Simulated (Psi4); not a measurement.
**BNH2F (SMILES N[B]F) at UM06-L/def2-TZVP**

What is the vertical doublet–quartet gap of BNH2F at UM06-L/def2-TZVP? 

The results are computed with Psi4 1.11.

1 further run of the same task is left out (set aside as unsound or not needed).

### Step 1. The molecule

The species is BNH2F (5 atoms), meant as a doublet with charge 0. SMILES: `N[B]F`. Geometry: relaxed at PBE0-D4/def2-TZVP. This is one conformer, not always the lowest.

Bond lengths: N1–B2 1.384 Å, B2–F3 1.324 Å, N1–H4 1.003 Å, N1–H5 1.010 Å. Angles: N1–B2–F3 122.6°, B2–N1–H4 122.5°, B2–N1–H5 122.8°, H4–N1–H5 114.7°.

### Step 2. A single-point energy at UM06-L/def2-TZVP

Input file calc.py:

```python
import psi4

psi4.set_memory('1600 MB')
psi4.set_num_threads(1)
psi4.core.set_output_file('bfh2n.out', False)

m = psi4.geometry("""
0 2
N     -0.59564167     0.53781606    -0.56370530
B      0.48528167    -1.70963522     0.22544433
F      2.24216005    -1.80865687     2.00424353
H     -1.92676476     0.60849181    -1.91240284
H     -0.11054898     2.23308936     0.16799665
units bohr
symmetry c1
""")

psi4.set_options({
    'reference': 'uks',
    'puream': True,
    'e_convergence': 1e-09,
    'd_convergence': 1e-08,
    'scf_type': 'pk',
    'dft_radial_points': 99,
    'dft_spherical_points': 590,
    'maxiter': 200,
})

energy_value, wavefunction = psi4.energy('m06-l/def2-TZVP', return_wfn=True)
psi4.oeprop(wavefunction, 'LOWDIN_CHARGES', 'MAYER_INDICES', 'WIBERG_LOWDIN_INDICES', title='M06-L')
print(f'total energy {energy_value:.8f} hartree = {energy_value * 27.211386:.5f} eV')
```

On the command line:

```bash
$ python calc.py
```

bfh2n.out (excerpt; [...] marks lines left out):

```text
[...]
  Running in c1 symmetry.
[...]
  Nuclear repulsion =   58.822788623799909
[...]
  Multiplicity = 2
[...]
  Nalpha       = 12
  Nbeta        = 11
[...]
    Number of basis functions: 105
[...]
   @UKS iter   1:  -180.40617772117253   -2.62768e-01   8.53674e-03 ADIIS/DIIS
[...]
   @UKS iter  13:  -180.71901118044502   -2.41585e-12   5.52484e-09 DIIS
[...]
   @S^2 Observed:                7.541170747E-01
[...]
    Orbital Energies [Eh]
    ---------------------
    Alpha Occupied:
       1A    -24.497343     2A    -14.179701     3A     -6.693769
       4A     -1.186745     5A     -0.851855     6A     -0.515932
       7A     -0.488608     8A     -0.457842     9A     -0.407420
      10A     -0.388442    11A     -0.276236    12A     -0.174461
    Alpha Virtual:
      13A      0.006357    14A      0.043662    15A      0.081077
      16A      0.097670    17A      0.152624    18A      0.155765
      19A      0.157421    20A      0.266177    21A      0.296622
      22A      0.339973    23A      0.380094    24A      0.406922
      25A      0.429099    26A      0.440523    27A      0.460401
[...]
  @UKS Final Energy:  -180.71901118044502
   => Energetics <=
    Nuclear Repulsion Energy =             58.8227886237999087
    One-Electron Energy =                -364.6944370937846998
    Two-Electron Energy =                 147.3837002830680092
    DFT Exchange-Correlation Energy =     -22.2310629935282549
    Empirical Dispersion Energy =           0.0000000000000000
    VV10 Nonlocal Energy =                  0.0000000000000000
    Total Energy =                       -180.7190111804450225
[...]
 Multipole Moments:
 ------------------------------------------------------------------------------------
     Multipole            Electronic (a.u.)      Nuclear  (a.u.)        Total (a.u.)
 ------------------------------------------------------------------------------------
 L = 1.  Multiply by 2.5417464519 to convert [e a0] to [Debye]
 Dipole X            :          1.9043323           -2.3631777           -0.4588454
 Dipole Y            :         -2.4032057            3.1622160            0.7590103
 Dipole Z            :          1.6076435           -1.9699293           -0.3622858
 Magnitude           :                                                    0.9580641
[...]
```

Standard output:

```text
total energy -180.71901118 hartree = -4917.61477 eV
```

Run time: 55 s. Hardware: 1 thread of Intel Xeon Platinum 8259CL at 2.50GHz (Skylake/Cascade Lake), shared host; peak memory 0.66 GiB.

### Step 3. The quartet at the same level

Input file job.in:

```
memory 1.6 GB

molecule {
  0 4
  N
  B 1 r2
  F 2 r3 1 a3
  H 1 r4 2 a4 3 d4
  H 1 r5 4 a5 2 d5

  r2 = 1.384199
  r3 = 1.324059
  a3 = 122.59094
  r4 = 1.003467
  a4 = 122.45743
  d4 = 179.99105
  r5 = 1.010251
  a5 = 114.6999
  d5 = 179.99318
  symmetry c1
}

set {
  reference uks
  puream true
  e_convergence 1e-09
  d_convergence 1e-08
  scf_type pk
  dft_radial_points 99
  dft_spherical_points 590
  maxiter 200
}

result, w = energy("m06-l/def2-TZVP", return_wfn=True)
oeprop(w, "MAYER_INDICES", "MULLIKEN_CHARGES", "QUADRUPOLE", title="M06-L")
print_variables()
```

On the command line:

```bash
$ psi4 -n 1 job.in job.out
```

job.out (excerpt; [...] marks lines left out):

```text
[...]
  Running in c1 symmetry.
[...]
  Nuclear repulsion =   58.822805941058739
[...]
  Multiplicity = 4
[...]
  Nalpha       = 13
  Nbeta        = 10
[...]
    Number of basis functions: 105
[...]
   @UKS iter   1:  -180.25176331395835   -1.08353e-01   6.40640e-03 DIIS/ADIIS
[...]
   @UKS iter  14:  -180.46403977792997   -2.55795e-12   5.55644e-09 DIIS
[...]
   @S^2 Observed:                3.758467136E+00
[...]
  @UKS Final Energy:  -180.46403977792997
   => Energetics <=
    Nuclear Repulsion Energy =             58.8228059410587392
    One-Electron Energy =                -363.9176705639381453
    Two-Electron Energy =                 146.8604175818488500
    DFT Exchange-Correlation Energy =     -22.2295927368994164
    Empirical Dispersion Energy =           0.0000000000000000
    VV10 Nonlocal Energy =                  0.0000000000000000
    Total Energy =                       -180.4640397779299690
[...]
 Multipole Moments:
 ------------------------------------------------------------------------------------
     Multipole            Electronic (a.u.)      Nuclear  (a.u.)        Total (a.u.)
 ------------------------------------------------------------------------------------
 L = 1.  Multiply by 2.5417464519 to convert [e a0] to [Debye]
 Dipole X            :          0.0000056           -0.0001022           -0.0000966
 Dipole Y            :         -1.0764774            1.0389448           -0.0375326
 Dipole Z            :          1.9181961           -4.2878228           -2.3696267
 Magnitude           :                                                    2.3699239
 L = 2.  Multiply by 1.3450342976 to convert [e a0^2] to [Debye ang]
 Quadrupole XX       :        -15.3755548            0.0000001          -15.3755547
 Quadrupole XY       :          0.0003978           -0.0006451           -0.0002473
[...]
  Mulliken Charges: (a.u.)
   Center  Symbol    Alpha    Beta     Spin     Total
       1     N     3.83965  2.98626  0.85339  0.17409
       2     B     3.72539  1.72708  1.99831 -0.45248
       3     F     4.68178  4.56004  0.12174 -0.24183
       4     H     0.32994  0.36664 -0.03670  0.30342
       5     H     0.42324  0.35997  0.06327  0.21680
   Total alpha = 13.00000, Total beta = 10.00000, Total charge = -0.00000
  Mayer Bond Indices:
  Total Bond Index:
[...]
```

Run time: 59 s. Hardware: 1 thread of Intel Xeon Platinum 8259CL at 2.50GHz (Skylake/Cascade Lake), shared host; peak memory 0.67 GiB.

### Step 4. What came out

Level: UM06-L/def2-TZVP.

| quantity | value |
| --- | --- |
| doublet: total energy | -180.71901 Eh |
| doublet: dipole moment | 2.44 D |
| doublet: HOMO energy (highest over α and β) | -4.75 eV |
| doublet: LUMO energy (lowest over α and β) | -1.89 eV |
| doublet: ⟨S²⟩ | 0.754 |
| quartet: total energy | -180.46404 Eh |
| quartet: dipole moment | 6.02 D |
| quartet: HOMO energy (highest over α and β) | -0.80 eV |
| quartet: ⟨S²⟩ | 3.758 |
| vertical energy of the quartet above the doublet | 6.938 eV |

In words: At this shape the quartet lies 6.94 eV (669 kJ/mol) above the doublet.
